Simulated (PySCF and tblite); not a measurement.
The numbers below are computed, except where a source is named.
## Conformer ensemble of 1,3-Pentadiene, (Z)-, C5H8, numbered as in [CH2:1]=[CH:2]/[CH:3]=[CH:4]\[CH3:5]

Geometries PBE0-D3(BJ)/def2-SVP; weights from PBE0-D3(BJ)/def2-TZVP energies and GFN2-xTB thermal corrections, with symmetry numbers and mirror pairs. Conformers within 3 kcal/mol (GFN2-xTB free energy) were kept, 8 at most. GIAO shieldings: WP04/pcSseg-2. Couplings: B3LYP/pcJ-1 (gas phase; spin-dipole term only for pairs with B, N, F, Si or P). Couplings are for ¹³C, ¹H. Shifts are against TMS (¹H), TMS (¹³C) at the same level; of two unlike H on one atom, a is the less shielded. (PySCF 2.14, tblite 0.8.)

Torsions listed: C1–C2–C3–C4. Of a mirror pair one member is shown.

```tsv
conformer	shape	symmetry	E(GFN2) kcal/mol	E(DFT) kcal/mol	G(298.15 K) kcal/mol	weight %	dipole D
1	180°	Cs	0.00	0.00	0.00	99.6	0.60
2	36°	C1 (pair)	2.35	3.25	3.22	0.4	0.35
```

Weights (%) against temperature:

```
 T (K)      1    2  S(mix) cal/mol/K
   150  100.0  0.0              0.00
   200  100.0  0.0              0.01
   250   99.9  0.1              0.02
298.15   99.6  0.4              0.06
   400   98.1  1.9              0.21
```

Averaged shifts at 298.15 K. ¹H: 6.67 (H2, 1H), 6.00 (H3, 1H), 5.41 (H4, 1H), 5.10 (H1a, 1H), 5.04 (H1b, 1H), 1.84 (H5, 3H) ppm. ¹³C: 142.3 (C2), 140.2 (C3), 138.7 (C4), 124.4 (C1), 17.7 (C5) ppm.

Averaged couplings (Hz): ¹J(C1,C2) 77.0, ¹J(C1,H1a) 165.1, ¹J(C1,H1b) 170.5, ²J(C1,H2) 0.0, ³J(C1,H3) 6.1, ⁴J(C1,H4) -1.3, ⁵J(C1,H5) 1.6, ¹J(C2,C3) 60.6, ²J(H1a,C2) -2.0, ²J(H1b,C2) -0.5, ¹J(C2,H2) 157.7, ²J(C2,H3) 4.3, ³J(C2,H4) 10.7, ⁴J(C2,H5) -2.0, ¹J(C3,C4) 77.5, ³J(H1a,C3) 9.2, ³J(H1b,C3) 13.8, ²J(H2,C3) 4.6, ¹J(C3,H3) 160.7, ²J(C3,H4) -0.8, ³J(C3,H5) 7.0, ¹J(C4,C5) 46.7, ⁴J(H1a,C4) -1.6, ³J(H2,C4) 4.0, ²J(H3,C4) -0.4, ¹J(C4,H4) 161.5, ²J(C4,H5) -7.1, ⁵J(H1a,C5) 0.8, ⁵J(H1b,C5) 0.5, ³J(H3,C5) 9.8, ²J(H4,C5) 5.0, ¹J(C5,H5) 133.0, ²J(H1a,H1b) 2.0, ³J(H1a,H2) 18.0, ⁴J(H1a,H3) -0.9, ⁵J(H1a,H4) 1.2, ⁶J(H1a,H5) -1.1, ³J(H1b,H2) 11.5, ⁴J(H1b,H3) -1.1, ⁵J(H1b,H4) 1.8, ⁶J(H1b,H5) -1.2, ³J(H2,H3) 12.4, ⁴J(H2,H4) -1.5, ³J(H3,H4) 12.6, ⁴J(H3,H5) -2.5.

Coordinates of conformer 1 (Å):

```xyz
13

C     2.417    0.269    0.501
C     1.204    0.363   -0.064
C     0.355   -0.779   -0.357
C    -0.867   -0.750   -0.922
C    -1.631    0.447   -1.377
H     2.840   -0.701    0.779
H     3.024    1.154    0.705
H     0.823    1.357   -0.324
H     0.767   -1.757   -0.083
H    -1.369   -1.714   -1.071
H    -2.603    0.511   -0.858
H    -1.096    1.391   -1.208
H    -1.861    0.376   -2.454
```

Shifts are unscaled: against experiment ¹³C can be off by 15 ppm or more and ¹H by 0.8 ppm.

Search and properties took 2.2 min on 1 thread of Arm Neoverse V2, shared host (rough), launched as `OMP_NUM_THREADS=1 python ens_run.py task.json out`.
